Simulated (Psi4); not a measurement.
# CH2FO (SMILES [O]CF): UDSD-PBEP86/aug-cc-pVDZ (density fitting for correlation)

Aim: the vertical electron affinity of CH2FO at UDSD-PBEP86/aug-cc-pVDZ (density fitting for correlation), from 2 runs. 

Program for the calculation: Psi4 1.11.

3 further runs of the same task are left out: 3 set aside as unsound or not needed.

### Step 1. The structure to begin with

CH2FO has 5 atoms, charge 0, and is taken as a doublet. SMILES: `[O]CF`. The coordinates come from a PBE0-D4/def2-TZVP relaxation.

Bond lengths: O1–C2 1.303 Å, C2–F3 1.376 Å, C2–H4 1.109 Å, C2–H5 1.109 Å. Angles: O1–C2–F3 115.4°, O1–C2–H4 109.4°, O1–C2–H5 109.4°, F3–C2–H4 107.5°, F3–C2–H5 107.5°, H4–C2–H5 107.3°.

### Step 2. The energy at UDSD-PBEP86/aug-cc-pVDZ (density fitting for correlation)

input.json

```json
{
 "schema_name": "qcschema_input",
 "schema_version": 1,
 "molecule": {
  "schema_name": "qcschema_molecule",
  "schema_version": 2,
  "symbols": ["O", "C", "F", "H", "H"],
  "geometry": [-2.12159552, 0.38304749, 1.15273294, -0.01814137, -0.02324363, -0.06236096, 2.08909223, -0.33013515, 1.43090062, -0.21335008, -1.74761872, -1.23814856, 0.3581031, 1.57886618, -1.36116973],
  "molecular_charge": 0,
  "molecular_multiplicity": 2,
  "fix_symmetry": "c1"
 },
 "driver": "energy",
 "model": {
  "method": "dsd-pbep86",
  "basis": "aug-cc-pVDZ"
 },
 "keywords": {
  "reference": "uks",
  "puream": true,
  "e_convergence": 1e-09,
  "d_convergence": 1e-08,
  "scf_type": "pk",
  "dft_radial_points": 99,
  "dft_spherical_points": 590,
  "num_frozen_docc": 3,
  "maxiter": 200
 }
}
```

On the command line:

```bash
$ psi4 --qcschema input.json -n 1 --memory 1600MB
```

stdout:

```text
[...]
  Running in c1 symmetry.
[...]
  Nuclear repulsion =   72.124732348310758
[...]
  Multiplicity = 2
[...]
  Nalpha       = 13
  Nbeta        = 12
[...]
    Number of basis functions: 87
[...]
   @UKS iter   1:  -213.57644287112683   -5.74342e-01   4.86626e-03 ADIIS/DIIS
[...]
   @UKS iter  14:  -213.69982109711350   -8.72546e-12   7.40851e-09 DIIS
[...]
   @S^2 Observed:                7.589573257E-01
[...]
    Orbital Energies [Eh]
    ---------------------
    Alpha Occupied:
       1A    -25.750553     2A    -20.169408     3A    -11.016669
       4A     -1.491316     5A     -1.342562     6A     -0.858938
       7A     -0.710139     8A     -0.681294     9A     -0.657490
      10A     -0.585044    11A     -0.541534    12A     -0.490999
      13A     -0.461788
    Alpha Virtual:
      14A      0.022581    15A      0.043173    16A      0.070905
      17A      0.074013    18A      0.130080    19A      0.141142
      20A      0.181569    21A      0.205799    22A      0.206183
      23A      0.220520    24A      0.232869    25A      0.256047
[...]
  @UKS Final Energy:  -213.69982109711350
   => Energetics <=
    Nuclear Repulsion Energy =             72.1247323483107579
    One-Electron Energy =                -437.8361102444314383
    Two-Electron Energy =                 159.1696598009357615
    DFT Exchange-Correlation Energy =      -7.1581030019285992
    Empirical Dispersion Energy =           0.0000000000000000
    VV10 Nonlocal Energy =                  0.0000000000000000
    Total Energy =                       -213.6998210971134995
[...]
 Multipole Moments:
 ------------------------------------------------------------------------------------
     Multipole            Electronic (a.u.)      Nuclear  (a.u.)        Total (a.u.)
 ------------------------------------------------------------------------------------
 L = 1.  Multiply by 2.5417464519 to convert [e a0] to [Debye]
 Dipole X            :          0.9551092           -1.0339204           -0.0788112
 Dipole Y            :         -0.1052567            0.0880700           -0.0171868
 Dipole Z            :          1.5964810           -2.4280917           -0.8316107
 Magnitude           :                                                    0.8355135
[...]
```

The result, in JSON:

```text
{
 "driver": "energy",
 "model": {
  "method": "dsd-pbep86",
  "basis": "aug-cc-pVDZ"
 },
 "success": true,
 "return_result": -213.96354744743644,
 "properties": {
  "calcinfo_nbasis": 87,
  "calcinfo_nmo": 87,
  "calcinfo_nalpha": 13,
  "calcinfo_nbeta": 12,
  "calcinfo_natom": 5,
  "nuclear_repulsion_energy": 72.12473234831076,
  "return_energy": -213.96354744743644,
  "scf_one_electron_energy": -437.83611024443144,
  "scf_two_electron_energy": 159.16965980093576,
  "scf_xc_energy": -7.158103001928599,
  "scf_dipole_moment": [-0.07881119944000703, -0.017186750632751824, -0.8316106590288159],
  "scf_total_energy": -213.6998210971135,
  "scf_iterations": 14
 }
}
```

Run time: 27 s. Hardware: 1 thread of AMD EPYC 7R43 (Zen 3), shared host; peak memory 1 GiB.

### Step 3. The singlet anion at the same level

calc.py

```python
import psi4

psi4.set_memory(1600000000)
psi4.set_num_threads(1)
psi4.set_output_file('psi4.out', False)

molecule = psi4.geometry("""
-1 1
O     -1.122700     0.202700     0.610000
C     -0.009600    -0.012300    -0.033000
F      1.105500    -0.174700     0.757200
H     -0.112900    -0.924800    -0.655200
H      0.189500     0.835500    -0.720300
units angstrom
symmetry c1
""")

psi4.set_options({
    'basis': 'aug-cc-pVDZ',
    'puream': True,
    'e_convergence': 1e-09,
    'd_convergence': 1e-08,
    'scf_type': 'pk',
    'dft_radial_points': 99,
    'dft_spherical_points': 590,
    'num_frozen_docc': 3,
})

energy_value = psi4.energy("DSD-PBEP86")
print('E =', round(energy_value, 9))
for k, v in sorted(psi4.core.scalar_variables().items()):
    print(f'{k:45s} {v:18.10f}')
```

On the command line:

```bash
$ python calc.py
```

psi4.out:

```text
[...]
  Running in c1 symmetry.
[...]
  Nuclear repulsion =   72.124732316924849
[...]
  Multiplicity = 1
[...]
  Nalpha       = 13
  Nbeta        = 13
[...]
    Number of basis functions: 87
[...]
   @RKS iter   1:  -213.55844123532523   -5.56340e-01   7.37054e-03 ADIIS/DIIS
[...]
   @RKS iter  12:  -213.74385264182345   -3.60956e-12   3.79456e-09 DIIS
[...]
    Orbital Energies [Eh]
    ---------------------
    Doubly Occupied:
       1A    -25.510867     2A    -19.741194     3A    -10.739515
       4A     -1.248879     5A     -0.932655     6A     -0.570506
       7A     -0.417179     8A     -0.413654     9A     -0.353111
      10A     -0.268526    11A     -0.235470    12A     -0.109463
      13A     -0.072926
[...]
  @RKS Final Energy:  -213.74385264182345
   => Energetics <=
    Nuclear Repulsion Energy =             72.1247323169248489
    One-Electron Energy =                -445.3306122298312175
    Two-Electron Energy =                 166.7120053873756262
    DFT Exchange-Correlation Energy =      -7.2499781162927182
    Empirical Dispersion Energy =           0.0000000000000000
    VV10 Nonlocal Energy =                  0.0000000000000000
    Total Energy =                       -213.7438526418234517
[...]
 Multipole Moments:
 ------------------------------------------------------------------------------------
     Multipole            Electronic (a.u.)      Nuclear  (a.u.)        Total (a.u.)
 ------------------------------------------------------------------------------------
 L = 1.  Multiply by 2.5417464519 to convert [e a0] to [Debye]
 Dipole X            :          2.1945955           -1.0339204            1.1606750
 Dipole Y            :         -0.3056182            0.0880700           -0.2175482
 Dipole Z            :          1.9409650           -2.4280916           -0.4871266
 Magnitude           :                                                    1.2774138
[...]
```

On the terminal:

```text
E = -214.042993614
CURRENT ENERGY                                   -214.0429936143
CURRENT REFERENCE ENERGY                         -213.7438526418
DD SOLVATION ENERGY                                 0.0000000000
DFT FUNCTIONAL TOTAL ENERGY                      -213.7438526418
DFT TOTAL ENERGY                                 -214.0429936143
DFT VV10 ENERGY                                     0.0000000000
DFT XC ENERGY                                      -7.2499781163
DOUBLE-HYBRID CORRECTION ENERGY                    -0.2991409725
DSD-PBEP86 DOUBLE-HYBRID CORRECTION ENERGY         -0.2991409725
DSD-PBEP86 TOTAL ENERGY                          -214.0429936143
GRID ELECTRONS ALPHA                               13.0000000592
GRID ELECTRONS BETA                                13.0000000592
GRID ELECTRONS TOTAL                               26.0000001185
NUCLEAR REPULSION ENERGY                           72.1247323169
ONE-ELECTRON ENERGY                              -445.3306122298
PCM POLARIZATION ENERGY                             0.0000000000
PE ENERGY                                           0.0000000000
SCF ITERATION ENERGY                             -213.7438526418
SCF ITERATIONS                                     12.0000000000
SCF TOTAL ENERGY                                 -213.7438526418
TWO-ELECTRON ENERGY                               166.7120053874
XC GRID RADIAL POINTS                              99.0000000000
XC GRID SPHERICAL POINTS                          590.0000000000
XC GRID TOTAL POINTS                           283417.0000000000
```

Run time: 17 s. Hardware: 1 thread of AMD EPYC 7R43 (Zen 3), shared host; peak memory 1.1 GiB.

### Step 4. Results

Level: UDSD-PBEP86/aug-cc-pVDZ (density fitting for correlation), 3 core orbitals frozen.

| quantity | value |
| --- | --- |
| doublet CH2FO: total energy | -213.96355 Eh |
| doublet CH2FO: HOMO energy (SCF part's orbitals) (highest over α and β) | -12.43 eV |
| doublet CH2FO: LUMO energy (SCF part's orbitals) (lowest over α and β) | -0.74 eV |
| doublet CH2FO: ⟨S²⟩ | 0.759 |
| singlet anion: total energy | -214.04299 Eh |
| singlet anion: HOMO energy (SCF part's orbitals) | -1.98 eV |
| singlet anion: LUMO energy (SCF part's orbitals) | 4.11 eV |
| singlet anion: HOMO–LUMO gap (to an unbound level, set by the basis) | 6.10 eV |
| vertical electron affinity (to the singlet anion) | 2.162 eV |

What this shows: At fixed nuclei the extra electron is bound by 2.16 eV (50 kcal/mol).
